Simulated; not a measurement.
**C3H6O2S: single point from an input written key by key**

Aim: a single point from an input written key by key, for C3H6O2S, run from a script. SMILES: COCOC=S.

Program: the Python package of the program. Level of theory: r2SCAN/def2-SVP. These are calculated values, not measurements.

## Step 1: The structure

Bond lengths: C1–O2 1.408 Å, O2–C3 1.445 Å, C3–O4 1.381 Å, O4–C5 1.361 Å, C5–S6 1.681 Å, C1–H7 1.053 Å, C1–H8 1.078 Å, C1–H9 1.175 Å, C3–H10 1.109 Å, C3–H11 1.063 Å, C5–H12 1.073 Å. Angles (14 of 17 angles, heavy atoms first): C1–O2–C3 113.5°, O2–C3–O4 111.2°, C3–O4–C5 115.1°, O4–C5–S6 118.1°, O2–C1–H7 110.9°, O2–C1–H8 108.9°, O2–C1–H9 108.1°, O2–C3–H10 103.6°, O2–C3–H11 109.1°, O4–C3–H10 106.5°, O4–C3–H11 114.6°, O4–C5–H12 113.7°, S6–C5–H12 127.9°, H7–C1–H8 113.2°.

No structure file is read: the coordinates are typed or built in the script.

## Step 2: The code

The input, c3h6o2s_deck.py:

```python
"""C3H6O2S through the session interface."""

import dft as az

DECK = """
crystal:
  periodic: [false, false, false]
  atoms:
    - { symbol: C, position_ang: [0.0031, -1.5902, 1.2443] }
    - { symbol: O, position_ang: [1.0349, -0.8755, 0.6058] }
    - { symbol: C, position_ang: [0.5743, -0.052, -0.4886] }
    - { symbol: O, position_ang: [-0.1416, 1.0347, -0.0276] }
    - { symbol: C, position_ang: [-0.5157, 1.9276, -0.9835] }
    - { symbol: S, position_ang: [-1.501, 3.2106, -0.5279] }
    - { symbol: H, position_ang: [0.3859, -2.1863, 2.0227] }
    - { symbol: H, position_ang: [-0.54, -2.1551, 0.5045] }
    - { symbol: H, position_ang: [-0.7296, -0.8132, 1.735] }
    - { symbol: H, position_ang: [1.5112, 0.3508, -0.9253] }
    - { symbol: H, position_ang: [0.0534, -0.6612, -1.1871] }
    - { symbol: H, position_ang: [-0.058, 1.7546, -1.9383] }
basis:
  gaussian: { orbitals: def2-SVP }
hamiltonian:
  xc: r2scan
"""

session = az.Session.from_yaml(DECK)
rep = session.plan(threads=1).execute().report

for key in ("converged", "free_energy_ev", "reference_energy_ev", "n_frozen", "n_occupied", "n_virtual"):
    print(f"{key:22s} {rep[key]}")
symbols = ["C", "O", "C", "O", "C", "S", "H", "H", "H", "H", "H", "H"]
field = rep["mean_field"]
print("<S^2> =", round(abs(field["state"]["spin_squared"]), 4), " all-electron relativity setting:", field["relativity"])
print("passes:", field["passes"])
if "symmetry" in field:
    print("occupied orbitals by irrep:", field["symmetry"]["occupied"])
```

## Step 3: Launch

The run is started by

```
> python c3h6o2s_deck.py
```

Output:

```text
converged              True
free_energy_ev         -18122.93339373143
reference_energy_ev    -18122.93339373143
n_frozen               0
n_occupied             [28, 28]
n_virtual              [90, 90]
<S^2> = 0.0  all-electron relativity setting: none
passes: {'evaluations': 16, 'products': 14}
occupied orbitals by irrep: [{'A': 28}, {'A': 28}]
```

It took 12 s on 1 thread of Arm Neoverse N1, shared host; peak memory 0.21 GiB.

## Step 4: The run's own record

From the engine's report, whether the script printed it or not:

```csv
item,value
SCF cycles in all,17
orbitals,118
total energy (eV),-18122.93339
```

## Step 5: The command-line twin

Run from a file, the same calculation prints its log.

The input, input.yaml:

```yaml
crystal:
  periodic: [false, false, false]
  atoms:
    - { symbol: C, position_ang: [0.0031, -1.5902, 1.2443] }
    - { symbol: O, position_ang: [1.0349, -0.8755, 0.6058] }
    - { symbol: C, position_ang: [0.5743, -0.052, -0.4886] }
    - { symbol: O, position_ang: [-0.1416, 1.0347, -0.0276] }
    - { symbol: C, position_ang: [-0.5157, 1.9276, -0.9835] }
    - { symbol: S, position_ang: [-1.501, 3.2106, -0.5279] }
    - { symbol: H, position_ang: [0.3859, -2.1863, 2.0227] }
    - { symbol: H, position_ang: [-0.54, -2.1551, 0.5045] }
    - { symbol: H, position_ang: [-0.7296, -0.8132, 1.735] }
    - { symbol: H, position_ang: [1.5112, 0.3508, -0.9253] }
    - { symbol: H, position_ang: [0.0534, -0.6612, -1.1871] }
    - { symbol: H, position_ang: [-0.058, 1.7546, -1.9383] }
basis:
  gaussian: { orbitals: def2-SVP }
hamiltonian:
  xc: r2scan
```

The run is started by

```
> dft run input.yaml --threads 1 --pin off --max-ram 4096MiB --backend cpu --events-out ev --progress --plain --runs-dir out
```

Output:

```text
Warning: RAYON_NUM_THREADS=1 ignored (pool sized by the plan → 1); use --threads N
Engine: dft, aarch64-unknown-linux-gnu
Functional definition: r2SCAN
  parameter k0 = 0.174
  parameter k1 = 0.065
  parameter a1 = 4.9479
  exchange = r2scan_x(k0 = k0, k1 = k1, a1 = a1)
  correlation = r2scan_c
1313 factors; their error is unknown
mean field evaluation 1: about -18117.5221 eV, gradient 4.9e1 eV
mean field evaluation 2: about -18106.7739 eV, gradient 8.1e1 eV
mean field evaluation 4: about -18122.8590 eV, gradient 7.5e0 eV
mean field evaluation 8: about -18122.9971 eV, gradient 8.2e-2 eV
mean field evaluation 16: about -18122.9334 eV, gradient 3.2e-5 eV
mean field -18122.93338424 eV, -666.0055177053 hartree, gradient 3.2e-5 eV, S^2 0.000000; 0 other end points of the search recorded, 0 dependent functions left out
reference -18122.93339373 eV, -666.0055180542 hartree; 28, 28 occupied and 90, 90 virtual orbitals, 1313 factors
Total energy: -18122.93339373 eV, -666.0055180542 hartree
```

It took 12 s on 1 thread of Arm Neoverse N1, shared host; peak memory 0.16 GiB.

Script and command line differ by 0.000 meV in the energy.

## Step 6: Results

```
    quantity           value
total energy  -18122.9334 eV
```

**Reading.** The run converged in 17 cycles with 118 orbitals. The geometry is a force-field or estimated start, not a minimum of this method, and the basis set is short of its limit.
